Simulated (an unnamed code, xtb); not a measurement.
Relaxing a trial structure of C3HF2−

The starting geometry of this gas-phase singlet has its atoms placed at random.

```tsv
atom	x (Å)	y (Å)	z (Å)
C	-0.5896	1.1741	1.5551
C	0.8226	1.3923	0.4412
C	0.3367	-0.3176	-0.4619
F	-0.6354	-0.6071	-1.0579
F	1.5342	-0.6294	-0.1374
H	-0.6396	0.1577	1.3256
```

Guess where an optimisation with r2SCAN-D4/def2-SVPD ends from this start.

It ends as `FC1(F)[C-]=C1`. Distances that change by over a tenth: C3–F4 (1.18 → 1.42 Å), C3–F5 (1.28 → 1.42 Å). Contacts that close: C1–C2 (1.81 → 1.37 Å), C1–C3 (2.67 → 1.39 Å), C2–C3 (1.99 → 1.47 Å).

The energy falls by 11.22 eV over 18 steps:

```tsv
step	E − E(last) (eV)
1	11.222
3	3.846
5	2.588
7	2.088
9	1.586
10	1.309
12	0.442
14	0.022
16	0.000
18	0.000
```

Final geometry (Å):

```xyz
6

C    -0.2190    0.5332    1.0372
C     0.4594    1.4486    0.2773
C     0.3384    0.0387   -0.1340
F    -0.4048   -0.3720   -1.2766
F     1.4522   -0.8457   -0.1931
H    -0.7972    0.3672    1.9537
```

From the same start GFN2-xTB reaches the same bonding as this run.

From so rough a start the end depends on the optimiser's path, so another program may land elsewhere. The end wasn't checked by frequencies. Run with the unnamed code, 33 s on 2 threads of Arm Neoverse V1, on a shared host.
